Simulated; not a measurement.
Input file:

```yaml
crystal:
  periodic: [false, false, false]
  atoms:
    - {symbol: C, position_ang: [0.000000, -1.134324, -0.058627]}
    - {symbol: Si, position_ang: [0.000000, 0.227422, 1.155842]}
    - {symbol: Si, position_ang: [0.000000, 0.257669, -1.130771]}
basis:
  gaussian: {orbitals: cc-pVTZ}
magnetization: {spin_polarized: true, initial_magnetization: 4}
hamiltonian: {xc: {name: wB97M-V}}
output: {forces: true, orbitals: {seedname: orbitals}}
```

```sh
$ dft run in.yaml --threads 2 --pin off --events-out ev --progress --plain --max-ram 16896MiB --backend cuda --devices 0, --max-vram 18GiB
```

**Question.** Roughly how long does this take on 2 threads of AMD EPYC 7R13 with a shared H100 80 GB, shared host, and how much host memory?

**Answer.** 4.6 s wall and 0.89 GiB.

```
  # Of w^i u^j: cxij and so on, Table III.
  gx(w, u) = 1 - cx + cx01*u + cx10*w
  gss(w, u) = css00 + css04*u^4 + css10*w + css20*w^2 + css43*w^4*u^3
  gos(w, u) = cos00 + cos10*w + (cos20 + cos21*u)*w^2 + (cos60 + cos61*u)*w^6
      + integral(e_c_pw_mod_opposite_spin*gos(b97_w_opposite, b97_u_opposite)) + vv10(b, c)
732 factors; their error is unknown
143 factors; integrals over basis functions are off by at most 3.8e-5 eV
mean field evaluation 1: about -16777.9437 eV, gradient 3.0e1 eV
mean field evaluation 2: about -16774.8160 eV, gradient 3.6e1 eV
mean field evaluation 4: about -16783.0457 eV, gradient 1.3e0 eV
mean field evaluation 8: about -16783.1818 eV, gradient 4.2e-1 eV
mean field evaluation 16: about -16783.2789 eV, gradient 6.7e-2 eV
mean field evaluation 32: about -16783.2791 eV, gradient 2.9e-5 eV
mean field -16783.27906793 eV, -616.7741296312 hartree, gradient 1.9e-5 eV, S^2 6.018225; 5 other end points of the search recorded, 0 dependent functions left out
the calculation of the forces begins
reference -16783.27909837 eV, -616.7741307500 hartree; 19, 15 occupied and 79, 83 virtual orbitals, 732 factors
Total energy: -16783.27909837 eV, -616.7741307500 hartree
Atom 0 at     0.000000    -1.134324    -0.058627 Å, force    -0.000000    -1.871333    -1.520545 eV/Å
Atom 1 at     0.000000     0.227422     1.155842 Å, force     0.000000     1.776179     2.033110 eV/Å
Atom 2 at     0.000000     0.257669    -1.130771 Å, force     0.000000     0.095154    -0.512565 eV/Å
Dipole moment:    -0.000000     0.222586    -0.261859 e Å
```

Forces (eV/Å):
```
C    0.000 -1.871 -1.521
Si   0.000  1.776  2.033
Si   0.000  0.095 -0.513
```
